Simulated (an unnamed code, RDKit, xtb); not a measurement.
Species: disilane, Si$_{2}$H$_{6}$ (charge 0, singlet). SMILES: [SiH3][SiH3]

Atoms: Si1, Si2, H3, H4, H5, H6, H7, H8. Bonds: Si1-Si2, Si1-H3, Si1-H4, Si1-H5, Si2-H6, Si2-H7, Si2-H8.

Optimised bond lengths (Å) and angles (degrees) at several levels: GFN-FF with xtb; MMFF94 with RDKit; HF/def2-TZVP with the unnamed code; PBE/def2-TZVP with the unnamed code; MP2/def2-TZVP with the unnamed code.

| coordinate | GFN-FF | MMFF94 | HF/def2-TZVP | PBE/def2-TZVP | MP2/def2-TZVP |
|---|---|---|---|---|---|
| Si1-Si2 | 2.349 | 2.302 | 2.365 | (withheld) | 2.347 |
| Si1-H3 | 1.453 | 1.489 | 1.478 | (withheld) | 1.480 |
| Si2-Si1-H3 | 119.7 | 110.8 | 110.3 | (withheld) | 110.2 |
| H3-Si1-H4 | 97.6 | 108.1 | 108.6 | (withheld) | 108.8 |

Some entries are withheld; supply them.


- Si1-Si2, PBE/def2-TZVP: 2.348
- Si1-H3, PBE/def2-TZVP: 1.497
- Si2-Si1-H3, PBE/def2-TZVP: 110.4
- H3-Si1-H4, PBE/def2-TZVP: 108.5
